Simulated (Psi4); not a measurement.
# CH4Si (SMILES C[SiH]) at PBE/def2-TZVP, part 2 of 2

Psi4 1.11. Earlier steps stand in the parts before.

### 3 The distorted shape: energy and forces at PBE/def2-TZVP

input.inp

```
memory 2.2 GB

molecule {
  0 1
  C
  Si 1 1.892384
  H 1 2.4146 2 109.69889
  H 1 1.090646 2 113.79156 3 -122.45269
  H 1 1.097786 4 108.9829 2 122.52583
  H 2 1.530866 1 94.20249 4 -179.79521
  symmetry c1
  no_reorient
  no_com
}

set globals {
  basis                def2-TZVP
  puream               true
  e_convergence        1e-09
  d_convergence        1e-08
  scf_type             pk
  dft_radial_points    99
  dft_spherical_points 590
}

e_tot, wfn = gradient("pbe", return_wfn=True)
oeprop(wfn, "MULLIKEN_CHARGES", "MAYER_INDICES", "LOWDIN_CHARGES", title="PBE")
print_variables()
```

Started as:

```bash
psi4 input.inp input.out -n 1
```

input.out:

```text
Psi4 1.11 release

gradient() will perform analytic gradient computation.

   => Loading Basis Set <=

    Name: DEF2-TZVP
    Role: ORBITAL
    Keyword: BASIS

         ---------------------------------------------------------
                                   SCF
                              RKS Reference
                        1 Threads,   2098 MiB Core
         ---------------------------------------------------------

  ==> Geometry <==

    Molecular point group: c1
    Full point group: C1

    Geometry (in Angstrom), charge = 0, multiplicity = 1:

       Center              X                  Y                   Z               Mass
    ------------   -----------------  -----------------  -----------------  -----------------
         C           -0.031572569080    -0.048531993731    -1.211821352048    12.000000000000
         SI          -0.031572569080    -0.048531993731     0.680562647952    27.976926534650
         H           -0.031572569080     2.224758552129    -2.025727522380     1.007825032230
         H           -0.873687584372    -0.584041380074    -1.651799414539     1.007825032230
         H            0.903818831730    -0.490947373568    -1.578489677339     1.007825032230
         H            1.253815726248     0.775326211149     0.792746864507     1.007825032230

  Running in c1 symmetry.

  Rotational constants: A =      1.81119  B =      0.38642  C =      0.35660 [cm^-1]
  Rotational constants: A =  54298.00756  B =  11584.72213  C =  10690.53745 [MHz]
  Nuclear repulsion =   45.863789990584493

  Charge       = 0
  Multiplicity = 1
  Electrons    = 24
  Nalpha       = 12
  Nbeta        = 12

  ==> Algorithm <==

  SCF Algorithm Type is PK.
  DIIS enabled.
  MOM disabled.
  Fractional occupation disabled.
  Guess Type is SAD.
  Energy threshold   = 1.00e-09
  Density threshold  = 1.00e-08
  Integral threshold = 1.00e-12

  ==> Primary Basis <==

  Basis Set: DEF2-TZVP
    Blend: DEF2-TZVP
    Number of shells: 40
    Number of basis functions: 92
    Number of Cartesian functions: 102
    Spherical Harmonics?: true
    Max angular momentum: 3

  ==> DFT Potential <==

   => LibXC <=

    Version 7.1.2

   => Composite Functional: PBE <=

    PBE GGA Exchange-Correlation Functional

    Deriv               =              1
    GGA                 =           TRUE
    Meta                =          FALSE

    Exchange Hybrid     =          FALSE
    MP2 Hybrid          =          FALSE

   => Exchange Functionals <=

    1.0000     XC_GGA_X_PBE

   => Correlation Functionals <=

    1.0000     XC_GGA_C_PBE

   => LibXC Density Thresholds  <==

    XC_GGA_C_PBE:  1.00E-12
    XC_GGA_X_PBE:  1.00E-15

   => Molecular Quadrature <=

    Radial Scheme          =       TREUTLER
    Pruning Scheme         =           NONE
    Nuclear Scheme         =       TREUTLER

    Blocking Scheme        =         OCTREE
    BS radius alpha        =              1
    Pruning alpha          =              1
    Radial Points          =             99
    Spherical Points       =            590
    Total Points           =         336654
    Total Blocks           =           2475
    Max Points             =            256
    Max Functions          =             92
    Weights Tolerance      =       1.00E-15

  ==> Integral Setup <==

  Using in-core PK algorithm.
   Calculation information:
      Number of atoms:                   6
      Number of AO shells:              40
      Number of primitives:             71
      Number of atomic orbitals:       102
      Number of basis functions:        92

      Integral cutoff                 1.00e-12
      Number of threads:                 1

  Performing in-core PK
  Using 18305562 doubles for integral storage.
  We computed 321112 shell quartets total.
  Whereas there are 336610 unique shell quartets.

  ==> DiskJK: Disk-Based J/K Matrices <==

    J tasked:                  Yes
    K tasked:                   No
    wK tasked:                  No
    Memory [MiB]:              790
    Schwarz Cutoff:          1E-12

  Cached 100.0% of DFT collocation blocks in 0.764 [GiB].

  Minimum eigenvalue in the overlap matrix is 1.7166323955E-03.
  Reciprocal condition number of the overlap matrix is 2.7868074534E-04.
    Using symmetric orthogonalization.

  ==> Pre-Iterations <==

  SCF Guess: Superposition of Atomic Densities via on-the-fly atomic UHF (no occupation information).

   -------------------------
    Irrep   Nso     Nmo
   -------------------------
     A         92      92
   -------------------------
    Total      92      92
   -------------------------

  ==> Iterations <==

                        Total Energy        Delta E     RMS |[F,P]|

   @RKS iter SAD:  -329.04370714054494   -3.29044e+02   0.00000e+00
   @RKS iter   1:  -328.82556608857669    2.18141e-01   1.15249e-02 DIIS/ADIIS
   @RKS iter   2:  -326.76622517430229    2.05934e+00   1.63135e-02 DIIS/ADIIS
   @RKS iter   3:  -329.12568801068784   -2.35946e+00   6.25273e-03 DIIS/ADIIS
   @RKS iter   4:  -328.78870966392208    3.36978e-01   8.56653e-03 DIIS/ADIIS
   @RKS iter   5:  -329.48485045990736   -6.96141e-01   2.59134e-03 DIIS/ADIIS
   @RKS iter   6:  -329.38605300933312    9.87975e-02   3.49938e-03 DIIS/ADIIS
   @RKS iter   7:  -329.57219686951220   -1.86144e-01   1.43069e-03 DIIS/ADIIS
   @RKS iter   8:  -329.56767499828339    4.52187e-03   1.46682e-03 DIIS/ADIIS
   @RKS iter   9:  -329.56124381105946    6.43119e-03   1.60182e-03 DIIS/ADIIS
   @RKS iter  10:  -329.57544767232349   -1.42039e-02   1.23287e-03 DIIS/ADIIS
   @RKS iter  11:  -329.59433816009039   -1.88905e-02   1.74578e-04 DIIS/ADIIS
   @RKS iter  12:  -329.59465125455426   -3.13094e-04   1.76612e-05 DIIS
   @RKS iter  13:  -329.59465091364660    3.40908e-07   1.42932e-05 DIIS
   @RKS iter  14:  -329.59465309400088   -2.18035e-06   3.42389e-06 DIIS
   @RKS iter  15:  -329.59465315965537   -6.56545e-08   2.10433e-06 DIIS
   @RKS iter  16:  -329.59465320783994   -4.81846e-08   1.14435e-07 DIIS
   @RKS iter  17:  -329.59465320792373   -8.37872e-11   1.55987e-08 DIIS
   @RKS iter  18:  -329.59465320792714   -3.41061e-12   4.84257e-09 DIIS
  Energy and wave function converged.

  ==> Post-Iterations <==

   Electrons on quadrature grid:
      Ntotal   =   24.0000007592 ; deviation = 7.592e-07

    Orbital Energies [Eh]
    ---------------------

    Doubly Occupied:

       1A    -65.430287     2A     -9.925832     3A     -5.071973
       4A     -3.489394     5A     -3.479744     6A     -3.477457
       7A     -0.624853     8A     -0.437778     9A     -0.380808
      10A     -0.288938    11A     -0.260401    12A     -0.209131

    Virtual:

      13A     -0.169291    14A     -0.109314    15A     -0.006111
      16A      0.040299    17A      0.061894    18A      0.075797
      19A      0.147065    20A      0.157204    21A      0.165253
      22A      0.176008    23A      0.178129    24A      0.189533
      25A      0.221758    26A      0.238269    27A      0.260527
      28A      0.279288    29A      0.296336    30A      0.336772
      31A      0.363281    32A      0.402129    33A      0.426664
      34A      0.460163    35A      0.519494    36A      0.696058
      37A      0.714442    38A      0.781436    39A      0.837350
      40A      0.847920    41A      0.892483    42A      0.899944
      43A      0.920933    44A      0.933627    45A      0.955225
      46A      1.012886    47A      1.050056    48A      1.065362
      49A      1.074883    50A      1.142949    51A      1.160100
      52A      1.248838    53A      1.263374    54A      1.290376
      55A      1.378352    56A      1.402549    57A      1.412106
      58A      1.466837    59A      1.501310    60A      1.553778
      61A      1.602738    62A      1.627791    63A      1.714898
      64A      1.804557    65A      1.883886    66A      1.916255
      67A      2.062055    68A      2.109393    69A      2.138817
      70A      2.233884    71A      2.246439    72A      2.257511
      73A      2.467924    74A      2.609906    75A      2.635983
      76A      2.771186    77A      2.946803    78A      2.981709
      79A      3.031874    80A      3.112395    81A      3.137004
      82A      3.220603    83A      3.305581    84A      3.392427
      85A      3.400933    86A      4.061374    87A      4.194736
      88A      5.871069    89A      5.966446    90A      6.200487
      91A     10.223670    92A     21.618727

    Final Occupation by Irrep:
              A
    DOCC [    12 ]
    NA   [    12 ]
    NB   [    12 ]

  @RKS Final Energy:  -329.59465320792714

   => Energetics <=

    Nuclear Repulsion Energy =             45.8637899905844932
    One-Electron Energy =                -545.3247497532252055
    Two-Electron Energy =                 197.2211316508353036
    DFT Exchange-Correlation Energy =     -27.3548250961217256
    Empirical Dispersion Energy =           0.0000000000000000
    VV10 Nonlocal Energy =                  0.0000000000000000
    Total Energy =                       -329.5946532079271378

Computation Completed

Properties will be evaluated at   0.000000,   0.000000,   0.000000 [a0]

Properties computed using the SCF density matrix

 Multipole Moments:

 ------------------------------------------------------------------------------------
     Multipole            Electronic (a.u.)      Nuclear  (a.u.)        Total (a.u.)
 ------------------------------------------------------------------------------------

 L = 1.  Multiply by 2.5417464519 to convert [e a0] to [Debye]
 Dipole X            :         -1.1215394            1.1733745            0.0518351
 Dipole Y            :         -2.2020162            1.8036607           -0.3983555
 Dipole Z            :          4.2450036           -4.1693420            0.0756616
 Magnitude           :                                                    0.4087771

 ------------------------------------------------------------------------------------

	total time  =         21 seconds =       0.35 minutes

         ------------------------------------------------------------
                                   SCF GRAD
         ------------------------------------------------------------

  ==> Geometry <==

    Molecular point group: c1
    Full point group: C1

    Geometry (in Angstrom), charge = 0, multiplicity = 1:

       Center              X                  Y                   Z               Mass
    ------------   -----------------  -----------------  -----------------  -----------------
         C           -0.031572569080    -0.048531993731    -1.211821352048    12.000000000000
         SI          -0.031572569080    -0.048531993731     0.680562647952    27.976926534650
         H           -0.031572569080     2.224758552129    -2.025727522380     1.007825032230
         H           -0.873687584372    -0.584041380074    -1.651799414539     1.007825032230
         H            0.903818831730    -0.490947373568    -1.578489677339     1.007825032230
         H            1.253815726248     0.775326211149     0.792746864507     1.007825032230

  Nuclear repulsion =   45.863789990584493

  ==> Basis Set <==

  Basis Set: DEF2-TZVP
    Blend: DEF2-TZVP
    Number of shells: 40
    Number of basis functions: 92
    Number of Cartesian functions: 102
    Spherical Harmonics?: true
    Max angular momentum: 3

  ==> DirectJKGrad: Integral-Direct SCF Gradients <==

    Gradient:                    1
    J tasked:                  Yes
    K tasked:                   No
    wK tasked:                  No
    Integrals threads:           1
    Schwarz Cutoff:          1E-12

  ==> DFT Potential <==

   => LibXC <=

    Version 7.1.2

   => Composite Functional: PBE <=

    PBE GGA Exchange-Correlation Functional

    Deriv               =              1
    GGA                 =           TRUE
    Meta                =          FALSE

    Exchange Hybrid     =          FALSE
    MP2 Hybrid          =          FALSE

   => Exchange Functionals <=

    1.0000     XC_GGA_X_PBE

   => Correlation Functionals <=

    1.0000     XC_GGA_C_PBE

   => LibXC Density Thresholds  <==

    XC_GGA_C_PBE:  1.00E-12
    XC_GGA_X_PBE:  1.00E-15

   => Molecular Quadrature <=

    Radial Scheme          =       TREUTLER
    Pruning Scheme         =           NONE
    Nuclear Scheme         =       TREUTLER

    Blocking Scheme        =         OCTREE
    BS radius alpha        =              1
    Pruning alpha          =              1
    Radial Points          =             99
    Spherical Points       =            590
    Total Points           =         336654
    Total Blocks           =           2475
    Max Points             =            256
    Max Functions          =             92
    Weights Tolerance      =       1.00E-15

  -Total Gradient:
     Atom            X                  Y                   Z
    ------   -----------------  -----------------  -----------------
       1        0.002218381412    -0.008810540601    -0.020139179022
       2       -0.004391862037    -0.007926292456     0.017945215789
       3        0.000920900917     0.035086717870    -0.011470131214
       4        0.007022632903    -0.010621591999     0.011517687273
       5       -0.006124061656    -0.006639571934     0.006443124532
       6        0.000353891153    -0.001089264613    -0.004296078824

	total time  =          6 seconds =       0.10 minutes

Properties will be evaluated at   0.000000,   0.000000,   0.000000 [a0]

Properties computed using the PBE density matrix

  Mulliken Charges: (a.u.)
   Center  Symbol    Alpha    Beta     Spin     Total
       1     C     3.18838  3.18838  0.00000 -0.37676
       2    SI     6.93106  6.93106  0.00000  0.13788
       3     H     0.52104  0.52104  0.00000 -0.04207
       4     H     0.42520  0.42520  0.00000  0.14959
       5     H     0.42776  0.42776  0.00000  0.14449
       6     H     0.50656  0.50656  0.00000 -0.01313

   Total alpha = 12.00000, Total beta = 12.00000, Total charge = -0.00000

  Lowdin Charges: (a.u.)
   Center  Symbol    Alpha    Beta     Spin     Total
       1     C     3.22187  3.22187  0.00000 -0.44374
       2    SI     6.87730  6.87730  0.00000  0.24540
       3     H     0.50237  0.50237  0.00000 -0.00473
       4     H     0.44380  0.44380  0.00000  0.11240
       5     H     0.43711  0.43711  0.00000  0.12579
       6     H     0.51756  0.51756  0.00000 -0.03511

  Total alpha = 12.00000, Total beta = 12.00000, Total charge = -0.00000

  Mayer Bond Indices:

  Irrep: 1 Size: 6 x 6

                 1                   2                   3                   4                   5

    1     0.00000000000000     1.18536380962723     0.68041971768723     0.93477144005126     0.91420835815315
    2     1.18536380962723     0.00000000000000     0.27003401943837     0.01231071416969     0.04774916603745
    3     0.68041971768723     0.27003401943837     0.00000000000000     0.00833303340753     0.00963464700944
    4     0.93477144005126     0.01231071416969     0.00833303340753     0.00000000000000    -0.00500720205194
    5     0.91420835815315     0.04774916603745     0.00963464700944    -0.00500720205194     0.00000000000000
    6     0.01814161001285     0.91367172107239     0.02013274963466     0.00300489223912    -0.00128282564331

                 6

    1     0.01814161001285
    2     0.91367172107239
    3     0.02013274963466
    4     0.00300489223912
    5    -0.00128282564331
    6     0.00000000000000

  Atomic Valences:

 #  #
 Irrep: 1
      1:    3.732904935531714
      2:    2.429129430345113
      3:    0.988554167177222
      4:    0.953412877815666
      5:    0.965302143504795
      6:    0.953668147315712

  Variable Map:
  ----------------------------------------------------------------------------
  "CURRENT ENERGY"              =>    -329.594653207927
  "CURRENT REFERENCE ENERGY"    =>    -329.594653207927
  "DD SOLVATION ENERGY"         =>       0.000000000000
  "DFT FUNCTIONAL TOTAL ENERGY" =>    -329.594653207927
  "DFT TOTAL ENERGY"            =>    -329.594653207927
  "DFT VV10 ENERGY"             =>       0.000000000000
  "DFT XC ENERGY"               =>     -27.354825096122
  "GRID ELECTRONS ALPHA"        =>      12.000000379616
  "GRID ELECTRONS BETA"         =>      12.000000379616
  "GRID ELECTRONS TOTAL"        =>      24.000000759233
  "NUCLEAR REPULSION ENERGY"    =>      45.863789990584
  "ONE-ELECTRON ENERGY"         =>    -545.324749753225
  "PCM POLARIZATION ENERGY"     =>       0.000000000000
  "PE ENERGY"                   =>       0.000000000000
  "SCF ITERATION ENERGY"        =>    -329.594653207927
  "SCF ITERATIONS"              =>      18.000000000000
  "SCF TOTAL ENERGY"            =>    -329.594653207927
  "TWO-ELECTRON ENERGY"         =>     197.221131650835
  "XC GRID RADIAL POINTS"       =>      99.000000000000
  "XC GRID SPHERICAL POINTS"    =>     590.000000000000
  "XC GRID TOTAL POINTS"        =>  336654.000000000000

  Array Variable Map:
  ----------------------------------------------------------------------------
  "CURRENT DIPOLE"              =>       0.051835094776 ... 0.075661609076 1 by 3
  "CURRENT GRADIENT"            =>       0.002218381412 ... -0.004296078824 6 by 3
  "DFT TOTAL GRADIENT"          =>       0.002218381412 ... -0.004296078824 6 by 3
  "SCF DIPOLE"                  =>       0.051835094776 ... 0.075661609076 1 by 3
  "SCF TOTAL ENERGIES"          =>    -329.043707140545 ... -329.594653207927 1 by 19
  "SCF TOTAL GRADIENT"          =>       0.002218381412 ... -0.004296078824 6 by 3

    Psi4 run time: 0:00:27.17
```

Run time: 29 s. Hardware: 1 thread of AMD EPYC 7R43 (Zen 3), shared host; peak memory 1.1 GiB.

### 4 Results

What follows sums up all 2 parts.

At PBE/def2-TZVP:

| quantity | value |
| --- | --- |
| first shape: total energy | -329.74630 Eh |
| first shape: dipole moment | 1.19 D |
| first shape: HOMO energy | -5.26 eV |
| first shape: LUMO energy | -3.41 eV |
| first shape: HOMO–LUMO gap | 1.85 eV |
| distorted shape: total energy | -329.59465 Eh |
| distorted shape: dipole moment | 1.04 D |
| distorted shape: HOMO energy | -5.69 eV |
| distorted shape: LUMO energy | -4.61 eV |
| distorted shape: HOMO–LUMO gap | 1.08 eV |
| distorted shape: largest force on an atom | 1.899 eV/Å |
| energy change with the C1–H3 bond stretched from 1.098 to 2.415 Å | 4.127 eV |

What this shows: One bond (distorted shape) is far stretched, which a spin-restricted single reference describes badly; a broken-symmetry solution may lie lower. With the C1–H3 bond stretched from 1.098 to 2.415 Å the energy rises by 4.13 eV (398 kJ/mol). The first shape isn't relaxed at this level, so the change isn't measured from a minimum. A restricted reference can't describe the breaking bond well at this length.
